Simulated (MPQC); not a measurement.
# C2H2N− (SMILES [CH2-]C#N): MP2/DZP (Dunning)

Aim: the energy change on altering one bond length of C2H2N− at MP2/DZP (Dunning), from 2 runs. 

Program for the calculation: MPQC 2.3.1.

5 further runs of the same task are left out: 2 that didn't finish, 3 set aside as unsound or not needed.

## Step 1: Starting point

C2H2N−: 5 atoms, total charge -1, spin state singlet. SMILES: `[CH2-]C#N`. Geometry: relaxed at GFN2-xTB.

Bond lengths: C1–C2 1.349 Å, C2–N3 1.179 Å, C1–H4 1.091 Å, C1–H5 1.090 Å. Angles: C1–C2–N3 174.1°, C2–C1–H4 118.6°, C2–C1–H5 118.8°, H4–C1–H5 114.7°.

## Step 2: A single-point energy at MP2/DZP (Dunning)

Input file run.in:

```
% emacs should use -*- KeyVal -*- mode
molecule<Molecule>: (
    symmetry = auto
    unit = bohr
    { atoms geometry } = {
        C  [ -0.51561177   0.77703649  -0.54140653 ]
        C  [ 1.01642699  -0.89729866   0.61939553 ]
        N  [ 2.52975747  -2.24709223   1.54080709 ]
        H  [ -1.55010455   0.17103911  -2.21791486 ]
        H  [ -1.48046814   2.19629639   0.59911877 ]
    }
)
basis<GaussianBasisSet>: (
    name = "DZP (Dunning)"
    molecule = $:molecule
)
mpqc: (
    checkpoint = no
    savestate = no
    restart = no
    do_energy = yes
    do_gradient = no
    optimize = no
    mole<MBPT2>: (
        molecule = $:molecule
        basis = $:basis
        memory = 1000000000
        method = mp
        nfzc = 0
        reference<CLHF>: (
            molecule = $:molecule
            basis = $:basis
            total_charge = -1
            memory = 1000000000
            print_evals = yes
            maxiter = 80
            guess_wavefunction<CLHF>: (
                molecule = $:molecule
                total_charge = -1
                memory = 1000000000
                value_accuracy = 1e-3
                basis<GaussianBasisSet>: (
                    name = "MINI (Huzinaga)"
                    molecule = $:molecule
                )
            )
        )
    )
)
```

Run with:

```
$ mpqc run.in > run.out
```

What it wrote (excerpt; [...] marks lines left out):

```text
MPQC: Massively Parallel Quantum Chemistry
[...]
      CLSCF::init: total charge = -1
[...]
      nbasis = 17
[...]
      iter     1 energy = -129.9672737050 delta = 4.29366e-01
[...]
  LUMO is    12   A =   0.431833
  total scf energy = -131.3201281994
[...]
  MP2 correlation energy [au]:         -0.466018553199
  MP2 energy [au]:                   -131.786146752568
Value of the MolecularEnergy: -131.7861467526
[...]
        symmetry = c1
[...]
```

Wall time 13 s (1 thread of Intel Xeon at 2.50GHz (Skylake/Cascade Lake), shared host); peak memory 0.27 GiB.

## Step 3: The distorted shape

Input file mol.in:

```
% emacs should use -*- KeyVal -*- mode
molecule<Molecule>: (
   symmetry = auto
   unit = bohr
   { atoms geometry } = {
      C  [ -1.05186880   1.36310103  -0.94772033 ]
      C  [ 1.01642699  -0.89729866   0.61939553 ]
      N  [ 2.52975747  -2.24709223   1.54080709 ]
      H  [ -2.08636158   0.75710365  -2.62422865 ]
      H  [ -2.01672517   2.78236094   0.19280498 ]
   }
)
basis<GaussianBasisSet>: (
   name = "DZP (Dunning)"
   molecule = $:molecule
)
mpqc: (
   checkpoint = no
   savestate = no
   restart = no
   do_energy = yes
   do_gradient = no
   optimize = no
   mole<MBPT2>: (
      molecule = $:molecule
      basis = $:basis
      memory = 1000000000
      method = mp
      nfzc = 0
      reference<CLHF>: (
         molecule = $:molecule
         basis = $:basis
         total_charge = -1
         memory = 1000000000
         print_evals = yes
         maxiter = 80
         guess_wavefunction<CLHF>: (
            molecule = $:molecule
            total_charge = -1
            memory = 1000000000
            value_accuracy = 1e-3
            basis<GaussianBasisSet>: (
               name = "MINI (Huzinaga)"
               molecule = $:molecule
            )
         )
      )
   )
)
```

Run with:

```
$ mpqc mol.in > mol.out
```

What it wrote (excerpt; [...] marks lines left out):

```text
MPQC: Massively Parallel Quantum Chemistry
[...]
      CLSCF::init: total charge = -1
[...]
      nbasis = 17
[...]
      iter     1 energy = -129.9596566682 delta = 4.26809e-01
[...]
  LUMO is    12   A =   0.404843
  total scf energy = -131.2533669783
[...]
  MP2 correlation energy [au]:         -0.466872667245
  MP2 energy [au]:                   -131.720239645560
Value of the MolecularEnergy: -131.7202396456
[...]
        symmetry = c1
[...]
```

Wall time 9.9 s (1 thread of Intel Xeon at 2.50GHz (Skylake/Cascade Lake), shared host); peak memory 0.27 GiB.

## Step 4: Outcome

Level: MP2/DZP (Dunning).

| quantity | value |
| --- | --- |
| first shape: total energy | -131.78615 Eh |
| first shape: HOMO energy (Hartree–Fock orbitals) | -1.56 eV |
| first shape: LUMO energy (Hartree–Fock orbitals) | 11.75 eV |
| first shape: HOMO–LUMO gap (to an unbound level, set by the basis) | 13.31 eV |
| first shape: correlation energy | -466.0 mEh |
| distorted shape: total energy | -131.72024 Eh |
| distorted shape: HOMO energy (Hartree–Fock orbitals) | -1.74 eV |
| distorted shape: LUMO energy (Hartree–Fock orbitals) | 11.02 eV |
| distorted shape: HOMO–LUMO gap (to an unbound level, set by the basis) | 12.76 eV |
| distorted shape: correlation energy | -466.9 mEh |
| energy change with the C1–C2 bond stretched from 1.349 to 1.821 Å | 1.793 eV |

With the C1–C2 bond stretched from 1.349 to 1.821 Å the energy rises by 1.79 eV (173 kJ/mol). The first shape isn't relaxed at this level, so the change isn't measured from a minimum.
